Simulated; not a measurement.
Consider the formal exchange of groups at a C–Al bond: `[CH3][AlH][CH3]` + `CCC(C)O` → `CC(C)C(C)O` + `[CH3][AlH2]`.

Gas-phase electronic energies from the program, PBE0-D4/def2-TZVP geometries. CCSD(T)/CBS adds triple-zeta CCSD(T) − MP2 to the extrapolated MP2 energy (def2 sets, frozen cores). This one scheme is used for every species. Functionals use def2-TZVPP. Each species was taken in one conformer, which may not be the lowest.

`[CH3][AlH][CH3]`:

```xyz
10

C    -1.616    0.309   -0.526
Al    0.015    0.491    0.535
C     1.589   -0.608    0.171
H    -1.406    0.421   -1.595
H    -2.391    1.030   -0.257
H    -2.040   -0.695   -0.405
H     0.080    1.541    1.734
H     1.473   -1.259   -0.699
H     2.475    0.015    0.009
H     1.821   -1.244    1.033
```

`CCC(C)O`:

Cartesian coordinates in Å:
```
C -0.021 1.306 1.416
C 0.626 0.346 0.433
C -0.354 -0.268 -0.556
C 0.327 -1.208 -1.523
O -1.362 -1.023 0.099
H 0.724 1.770 2.066
H -0.552 2.109 0.896
H -0.734 0.797 2.071
H 1.124 -0.467 0.974
H 1.401 0.871 -0.136
H -0.825 0.549 -1.127
H 0.797 -2.031 -0.978
H 1.097 -0.685 -2.094
H -0.398 -1.630 -2.220
H -1.850 -0.435 0.680
```

`CC(C)C(C)O`:

```xyz
18

C     0.913    0.018    1.441
C     0.651   -0.192   -0.043
C     0.990   -1.620   -0.446
C    -0.786    0.149   -0.420
C    -1.193    1.565   -0.059
O    -0.901   -0.055   -1.821
H     1.925   -0.302    1.697
H     0.220   -0.574    2.048
H     0.813    1.063    1.740
H     1.293    0.491   -0.615
H     0.814   -1.785   -1.509
H     0.375   -2.333    0.114
H     2.037   -1.845   -0.229
H    -1.447   -0.558    0.110
H    -2.202    1.777   -0.428
H    -1.204    1.722    1.021
H    -0.508    2.286   -0.513
H    -1.789    0.191   -2.088
```

`[CH3][AlH2]`:

Z-matrix (Å, degrees):
```
C
Al 1 1.950
H 1 1.093 2 112.5
H 1 1.093 2 112.6 3 123.1
H 1 1.097 2 109.5 3 -118.4
H 2 1.590 1 120.6 3 29.8
H 2 1.590 1 120.6 3 -151.5
```

CCSD(T)/CBS gives +40.4 kJ/mol.

Task: Another level gave +35.5 kJ/mol. Which?
A. PBE0-D4/def2-TZVPP
B. r2SCAN/def2-TZVPP
C. BLYP/def2-TZVPP
D. B97M-V/def2-TZVPP

Result: D. B97M-V 35.5, r2SCAN 48.0, PBE0-D4 43.7, BLYP 54.2 kJ/mol.

Largest T1 diagnostic among the species: 0.009.

From BLYP to BHLYP (50 % exact exchange), in def2-TZVPP and without D4, ΔE moves by −8.3 kJ/mol. Leaving LDA and LC-ωPBE aside and taking each functional with its dispersion term where it has one, the values, not all of them listed here, spread over 11.2 kJ/mol, from B97M-V to r2SCAN-D4. LDA lies −11.6 kJ/mol from PBE without D4.

CCSD(T)/CBS has its own doubt, a few kJ/mol and more with outer-core shells, so smaller differences from it don't rank the levels.

Wall-clock times of runs on species here (7 to 18 atoms): PBE0-D4/def2-TZVPP single point (4 runs), 1.2 to 2.5 s each on 2 to 4 threads, plus one NVIDIA H100 GPU for one of the runs; r2SCAN-D4/def2-TZVPP single point (4 runs), 2.3 to 5 s each on 2 to 4 threads, plus one NVIDIA H100 GPU for one of the runs; PBE0-D4/def2-TZVP relaxation (4 runs), 4.3 to 12 s each on 2 to 4 threads, plus one NVIDIA H100 GPU for one of the runs; PBE0-D4/def2-TZVP vibrational analysis (3 runs), 36 s to 2.1 min each on 2 to 4 threads. They ran on AMD EPYC 7R13 or Intel Xeon 6975P-C (where recorded). Some hosts and some GPUs were shared with other jobs. The program was a development build.
